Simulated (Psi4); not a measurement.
**BSiH4F (SMILES FB[SiH3]): B2PLYP/6-311+G(d,p) (density fitting for correlation)**

What is the vertical electron affinity of BSiH4F at B2PLYP/6-311+G** (density fitting for correlation)? 

The results are computed with Psi4 1.11.

### 1 Starting point

BSiH4F: 7 atoms, total charge 0, spin state singlet. As SMILES, `FB[SiH3]`. Geometry: relaxed at PBE0-D4/def2-TZVP.

Bond lengths: F1–B2 1.321 Å, B2–Si3 2.035 Å, B2–H4 1.203 Å, Si3–H5 1.490 Å, Si3–H6 1.491 Å, Si3–H7 1.487 Å. Angles: F1–B2–Si3 121.0°, F1–B2–H4 116.1°, Si3–B2–H4 122.9°, B2–Si3–H5 109.0°, B2–Si3–H6 108.5°, B2–Si3–H7 113.6°, H5–Si3–H6 107.5°, H5–Si3–H7 109.1°, H6–Si3–H7 109.0°.

### 2 The energy at B2PLYP/6-311+G(d,p) (density fitting for correlation)

bfh4si_ase.py

```python
import numpy as np
from ase.calculators.psi4 import Psi4
from ase import Atoms

mol = Atoms(['F', 'B', 'Si', 'H', 'H', 'H', 'H'], positions=[
    [-1.379400, -1.601500, 0.571800],
    [-0.186700, -1.168700, 0.204000],
    [0.146300, 0.805600, -0.161100],
    [0.673400, -2.004900, 0.107300],
    [0.733100, 0.954500, -1.522300],
    [1.152900, 1.303800, 0.818800],
    [-1.078400, 1.642900, -0.064200],
])
calc = Psi4(atoms=mol, method='b2plyp', basis='6-311+G**', memory='1600MB', num_threads=1, charge=0, multiplicity=1, label='calc')
calc.psi4.set_options({'puream': True, 'e_convergence': 1e-09, 'd_convergence': 1e-08, 'scf_type': 'pk', 'dft_radial_points': 99, 'dft_spherical_points': 590, 'num_frozen_docc': 7})
mol.calc = calc

print(f'energy: {mol.get_potential_energy():.6f} eV')
```

On the command line:

```console
python bfh4si_ase.py
```

calc.dat:

```text
=> Loading Basis Set <=

    Name: 6-311+G**
    Role: ORBITAL
    Keyword: BASIS

         ---------------------------------------------------------
                                   SCF
                              RKS Reference
                        1 Threads,   1525 MiB Core
         ---------------------------------------------------------

  ==> Geometry <==

    Molecular point group: c1
    Full point group: C1

    Geometry (in Angstrom), charge = 0, multiplicity = 1:

       Center              X                  Y                   Z               Mass
    ------------   -----------------  -----------------  -----------------  -----------------
         F           -1.013748472848    -1.297656041866     0.443824267924    18.998403162730
         B            0.178951527152    -0.864856041866     0.076024267924    11.009305360000
         SI           0.511951527152     1.109443958134    -0.289075732076    27.976926534650
         H            1.039051527152    -1.701056041866    -0.020675732076     1.007825032230
         H            1.098751527152     1.258343958134    -1.650275732076     1.007825032230
         H            1.518551527152     1.607643958134     0.690824267924     1.007825032230
         H           -0.712748472848     1.946743958134    -0.192175732076     1.007825032230

  Running in c1 symmetry.

  Rotational constants: A =      1.19146  B =      0.14518  C =      0.13546 [cm^-1]
  Rotational constants: A =  35719.04791  B =   4352.24282  C =   4061.09727 [MHz]
  Nuclear repulsion =   88.522540681025205

  Charge       = 0
  Multiplicity = 1
  Electrons    = 32
  Nalpha       = 16
  Nbeta        = 16

  ==> Algorithm <==

  SCF Algorithm Type is PK.
  DIIS enabled.
  MOM disabled.
  Fractional occupation disabled.
  Guess Type is SAD.
  Energy threshold   = 1.00e-09
  Density threshold  = 1.00e-08
  Integral threshold = 1.00e-12

  ==> Primary Basis <==

  Basis Set: 6-311+G**
    Blend: 6-311+G**
    Number of shells: 50
    Number of basis functions: 98
    Number of Cartesian functions: 101
    Spherical Harmonics?: true
    Max angular momentum: 2

  ==> DFT Potential <==

   => LibXC <=

    Version 7.1.2

   => Composite Functional: B2PLYP <=

    B2PLYP Double Hybrid Exchange-Correlation Functional

    Deriv               =              1
    GGA                 =           TRUE
    Meta                =          FALSE

    Exchange Hybrid     =           TRUE
    MP2 Hybrid          =           TRUE

   => Exchange Functionals <=

    0.4700     XC_GGA_X_B88

   => Exact (HF) Exchange <=

    0.5300               HF

   => Correlation Functionals <=

    0.7300     XC_GGA_C_LYP

   => MP2 Correlation <=

    0.2700       MP2

   => LibXC Density Thresholds  <==

    XC_GGA_C_LYP:  1.00E-14
    XC_GGA_X_B88:  1.00E-15

   => Molecular Quadrature <=

    Radial Scheme          =       TREUTLER
    Pruning Scheme         =           NONE
    Nuclear Scheme         =       TREUTLER

    Blocking Scheme        =         OCTREE
    BS radius alpha        =              1
    Pruning alpha          =              1
    Radial Points          =             99
    Spherical Points       =            590
    Total Points           =         394209
    Total Blocks           =           2810
    Max Points             =            256
    Max Functions          =             93
    Weights Tolerance      =       1.00E-15

  ==> Integral Setup <==

  Using in-core PK algorithm.
   Calculation information:
      Number of atoms:                   7
      Number of AO shells:              50
      Number of primitives:             87
      Number of atomic orbitals:       101
      Number of basis functions:        98

      Integral cutoff                 1.00e-12
      Number of threads:                 1

  Performing in-core PK
  Using 23537052 doubles for integral storage.
  We computed 726933 shell quartets total.
  Whereas there are 813450 unique shell quartets.

  ==> DiskJK: Disk-Based J/K Matrices <==

    J tasked:                  Yes
    K tasked:                  Yes
    wK tasked:                  No
    Memory [MiB]:              703
    Schwarz Cutoff:          1E-12

  Cached 50.0% of DFT collocation blocks in 0.423 [GiB].

  Minimum eigenvalue in the overlap matrix is 5.8711554310E-04.
  Reciprocal condition number of the overlap matrix is 8.5099316147E-05.
    Using symmetric orthogonalization.

  ==> Pre-Iterations <==

  SCF Guess: Superposition of Atomic Densities via on-the-fly atomic UHF (no occupation information).

   -------------------------
    Irrep   Nso     Nmo
   -------------------------
     A         98      98
   -------------------------
    Total      98      98
   -------------------------

  ==> Iterations <==

                        Total Energy        Delta E     RMS |[F,P]|

   @RKS iter SAD:  -415.50486920751604   -4.15505e+02   0.00000e+00
   @RKS iter   1:  -416.23377324138283   -7.28904e-01   4.17028e-03 ADIIS/DIIS
   @RKS iter   2:  -416.25892074543032   -2.51475e-02   3.54119e-03 ADIIS/DIIS
   @RKS iter   3:  -416.28981831692255   -3.08976e-02   6.76814e-04 ADIIS/DIIS
   @RKS iter   4:  -416.29121303729653   -1.39472e-03   7.69399e-05 DIIS
   @RKS iter   5:  -416.29125944237694   -4.64051e-05   9.82562e-06 DIIS
   @RKS iter   6:  -416.29126085087688   -1.40850e-06   2.91104e-06 DIIS
   @RKS iter   7:  -416.29126091847741   -6.76005e-08   7.70558e-07 DIIS
   @RKS iter   8:  -416.29126092301351   -4.53610e-09   1.08229e-07 DIIS
   @RKS iter   9:  -416.29126092311941   -1.05899e-10   1.64800e-08 DIIS
   @RKS iter  10:  -416.29126092312151   -2.10321e-12   3.05149e-09 DIIS
  Energy and wave function converged.

  ==> Post-Iterations <==

   Electrons on quadrature grid:
      Ntotal   =   31.9999999482 ; deviation = -5.184e-08

    Orbital Energies [Eh]
    ---------------------

    Doubly Occupied:

       1A    -67.213103     2A    -25.378557     3A     -7.178498
       4A     -5.621169     5A     -3.875733     6A     -3.875592
       7A     -3.875050     8A     -1.397540     9A     -0.675343
      10A     -0.623135    11A     -0.578397    12A     -0.560727
      13A     -0.494291    14A     -0.410107    15A     -0.408008
      16A     -0.347032

    Virtual:

      17A     -0.016618    18A      0.029404    19A      0.038495
      20A      0.047160    21A      0.058157    22A      0.063251
      23A      0.073646    24A      0.080417    25A      0.091187
      26A      0.113595    27A      0.115007    28A      0.151468
      29A      0.189629    30A      0.215391    31A      0.234174
      32A      0.293219    33A      0.295783    34A      0.309913
      35A      0.311242    36A      0.319246    37A      0.362925
      38A      0.406116    39A      0.425315    40A      0.428588
      41A      0.434931    42A      0.465468    43A      0.489908
      44A      0.530578    45A      0.589360    46A      0.608771
      47A      0.617590    48A      0.644181    49A      0.735027
      50A      0.863772    51A      0.895526    52A      0.960136
      53A      0.982134    54A      1.058073    55A      1.179269
      56A      1.257802    57A      1.299326    58A      1.303396
      59A      1.337708    60A      1.377975    61A      1.400255
      62A      1.429777    63A      1.446031    64A      1.477345
      65A      1.530509    66A      1.587639    67A      1.706682
      68A      1.708721    69A      1.738242    70A      1.761387
      71A      1.920908    72A      1.958574    73A      1.986849
      74A      2.042195    75A      2.124703    76A      2.218995
      77A      2.222334    78A      2.382567    79A      2.646131
      80A      2.719410    81A      2.732437    82A      2.755587
      83A      2.840003    84A      3.953602    85A      3.987997
      86A      4.145083    87A      4.236371    88A      4.613039
      89A      5.817447    90A      6.522137    91A      6.549949
      92A      6.676944    93A     11.783535    94A     11.786353
      95A     11.795390    96A     14.793367    97A     67.550928
      98A    142.212384

    Final Occupation by Irrep:
              A
    DOCC [    16 ]
    NA   [    16 ]
    NB   [    16 ]

  @RKS Final Energy:  -416.29126092312151

   => Energetics <=

    Nuclear Repulsion Energy =             88.5225406810252053
    One-Electron Energy =                -751.9517443272573018
    Two-Electron Energy =                 264.7940595262894590
    DFT Exchange-Correlation Energy =     -17.6561168031788966
    Empirical Dispersion Energy =           0.0000000000000000
    VV10 Nonlocal Energy =                  0.0000000000000000
    Total Energy =                       -416.2912609231215129

Computation Completed

Properties will be evaluated at   0.000000,   0.000000,   0.000000 [a0]

Properties computed using the SCF density matrix

 Multipole Moments:

 ------------------------------------------------------------------------------------
     Multipole            Electronic (a.u.)      Nuclear  (a.u.)        Total (a.u.)
 ------------------------------------------------------------------------------------

 L = 1.  Multiply by 2.5417464519 to convert [e a0] to [Debye]
 Dipole X            :         -3.2847924            3.5563679            0.2715756
 Dipole Y            :         -4.9522077            4.9902124            0.0380046
 Dipole Z            :          1.5159352           -1.5964849           -0.0805497
 Magnitude           :                                                    0.2858074

 ------------------------------------------------------------------------------------

	total time  =         13 seconds =       0.22 minutes

   => Loading Basis Set <=

    Name: (6-311+G** AUX)
    Role: RIFIT
    Keyword: DF_BASIS_MP2

	 --------------------------------------------------------
	                          DF-MP2
	      2nd-Order Density-Fitted Moller-Plesset Theory
	              RMP2 Wavefunction,   1 Threads

	 --------------------------------------------------------

   => Auxiliary Basis Set <=

  Basis Set: (6-311+G** AUX)
    Blend: HEAVY-AUG-CC-PVTZ-RI
    Number of shells: 133
    Number of basis functions: 479
    Number of Cartesian functions: 603
    Spherical Harmonics?: true
    Max angular momentum: 4

	 --------------------------------------------------------
	                 NBF =    98, NAUX =   479
	 --------------------------------------------------------
	   CLASS    FOCC     OCC    AOCC    AVIR     VIR    FVIR
	   PAIRS       7      16       9      82      82       0
	 --------------------------------------------------------

	-----------------------------------------------------------
	 ==================> DF-MP2 Energies <====================
	-----------------------------------------------------------
	 Reference Energy          =    -416.2912609231215129 [Eh]
	 Singles Energy            =      -0.0000000000000000 [Eh]
	 Same-Spin Energy          =      -0.1080728195036398 [Eh]
	 Opposite-Spin Energy      =      -0.3793737036562981 [Eh]
	 Correlation Energy        =      -0.4874465231599379 [Eh]
	 Total Energy              =    -416.7787074462814303 [Eh]
	-----------------------------------------------------------
	 ================> DF-SCS-MP2 Energies <==================
	-----------------------------------------------------------
	 SCS Same-Spin Scale       =       0.3333333333333333 [-]
	 SCS Opposite-Spin Scale   =       1.2000000000000000 [-]
	 SCS Same-Spin Energy      =      -0.0360242731678799 [Eh]
	 SCS Opposite-Spin Energy  =      -0.4552484443875577 [Eh]
	 SCS Correlation Energy    =      -0.4912727175554377 [Eh]
	 SCS Total Energy          =    -416.7825336406769452 [Eh]
	-----------------------------------------------------------

    B2PLYP Energy Summary
    ---------------------
    DFT Reference Energy                  =  -416.2912609231215129
    Scaled MP2 Correlation                =    -0.1316105612531832
    @Final double-hybrid DFT total energy =  -416.4228714843746957

	total time  =          1 seconds =       0.02 minutes
```

The script printed:

```text
energy: -11331.443505 eV
```

Run time: 15 s. Hardware: 1 thread of Intel Xeon Platinum 8124M at 3.00GHz (Skylake/Cascade Lake), shared host; peak memory 0.86 GiB.

(Continued in part 2 of 2.)
